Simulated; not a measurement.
Input file:

```yaml
crystal:
  periodic: [false, false, false]
  atoms:
    - {symbol: Al, position_ang: [-0.000002, -0.346742, 2.667340]}
    - {symbol: C, position_ang: [0.000007, -0.237905, 0.708999]}
    - {symbol: Ga, position_ang: [-0.000001, -0.405130, -1.283680]}
    - {symbol: H, position_ang: [-0.000004, 0.989777, -2.092660]}
basis:
  gaussian: {orbitals: cc-pVDZ}
magnetization: {spin_polarized: false, initial_magnetization: 3}
correlation: {method: fic_mrcisd_q, electrons: outside_noble_gas}
```

```sh
$ dft run in.yaml --threads 1 --pin off --events-out ev --progress --plain --max-ram 2393MiB
```

Question: One thing in this input was set wrong on purpose, beside settings that are merely unusual. What is the gravest fault, and what does the program do?

Answer: Method needs an active space. How the run ends: refused.
```
Error: this correlation method needs an active space: name one as the reference
```

Time and hardware: the CCSD(T)/cc-pVDZ run behind this (4 atoms in its input) lasted 0.03 s of wall time on one thread of Arm Neoverse V1. The host was shared, and the program was a development build.
